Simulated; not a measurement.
`N=C(O)S`, relaxed with RKS PBE0-D4/def2-TZVP from a PBE-D4/def2-SVP geometry. The force threshold is 0.005 eV/Å; the program also tests the step.

Charge 0, multiplicity 1.

Start:

```xyz
7

N    -0.464   -0.428    1.000
C     0.125    0.213    0.068
O     0.818    1.345    0.325
S     0.245   -0.098   -1.701
H    -0.957   -1.268    0.675
H     0.718    1.480    1.293
H    -0.485   -1.245   -1.661
```

```json
{"step": "1", "energy (eV)": "-15451.4688", "largest force (eV/Å)": "0.855", "largest move (Å)": "0.000"}
{"step": "2", "energy (eV)": "-15451.5035", "largest force (eV/Å)": "0.311", "largest move (Å)": "0.021"}
{"step": "3", "energy (eV)": "-15451.5087", "largest force (eV/Å)": "0.079", "largest move (Å)": "0.012"}
{"step": "4", "energy (eV)": "-15451.5089", "largest force (eV/Å)": "0.029", "largest move (Å)": "0.003"}
{"step": "5", "energy (eV)": "-15451.5089", "largest force (eV/Å)": "0.043", "largest move (Å)": "0.005"}
{"step": "6", "energy (eV)": "-15451.5089", "largest force (eV/Å)": "0.009", "largest move (Å)": "0.003"}
{"step": "7", "energy (eV)": "-15451.5089", "largest force (eV/Å)": "0.002", "largest move (Å)": "0.001"}
```

End:

```xyz
7

N    -0.462   -0.427    0.981
C     0.123    0.208    0.065
O     0.804    1.332    0.327
S     0.246   -0.105   -1.673
H    -0.943   -1.258    0.663
H     0.719    1.477    1.280
H    -0.487   -1.226   -1.643
```

Hardware: 2 threads of an AMD EPYC 7R43 on a shared host. Wall time 21 s, peak host memory 0.3 GiB.
